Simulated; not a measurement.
Ideal-gas functions of CH5OPS, SMILES `OCSP` at 400 K and 1 bar, from a frequency run at PBE0-D4/def2-TZVP.

Molar mass 96.09 g/mol, point group C1 (symmetry number 1), electronic degeneracy 1, moments of inertia 67.077, 180.383, 227.57 u Å². Harmonic wavenumbers (cm⁻¹, unscaled): 87, 202, 233, 334, 416, 500, 680, 798, 812, 925, 1101, 1124, 1193, 1319, 1394, 1471, 2358, 2374, 3038, 3127, 3832.

Use S(trans) = R[1.5 ln M + 2.5 ln T − 1.1517]; rotational temperatures θ = 24.2544 K / I; S(rot) = R[ln(√π/σ · √(T³/θAθBθC)) + 1.5]; for each mode x = 1.438777 ν̃/T, S = R[x/(eˣ − 1) − ln(1 − e⁻ˣ)] and H = RT x/(eˣ − 1); 1 cm⁻¹ = 0.0119627 kJ/mol; R = 8.31446 J/(mol·K).

By hand: the entropy, in J/(mol·K).

Translation 171.9. Rotation: θ = 0.3616, 0.1345, 0.1066 K, giving 113.8. Vibration, mode by mode: 18.01, 11.15, 10.02, 7.27, 5.70, 4.47, 2.68, 1.92, 1.84, 1.33, 0.80, 0.75, 0.61, 0.42, 0.33, 0.26, 0.02, 0.02, 0.00, 0.00, 0.00, in all 67.6. Electronic 0.0. Sum 353.3 J/(mol·K).

By hand: H − E and G − E in kJ/mol, counted from the electronic energy.

Zero-point energy ½ × 27318 × 0.0119627 = 163.4; thermal vibration 14.9; translation, rotation and pV give 4 RT = 13.3. H − E = 191.6 kJ/mol, and G − E = 191.6 − 400 × 353.3/1000 = 50.3 kJ/mol.

Vibration gives 19 % of the entropy, 18.0 J/(mol·K) of it from the mode under 150 cm⁻¹: soft modes count most, and the harmonic formula is weakest for them. The sum counts one conformer and one mirror image; others add a mixing term.

Wall-clock times of runs on this molecule (9 atoms): PBE0-D4/def2-TZVP relaxation, 86 s; PBE0-D4/def2-TZVP vibrational analysis, 4.5 min. They ran on 2 threads of Intel Xeon Platinum 8259CL. The hosts were shared, so the times are rough. The program was a development build.
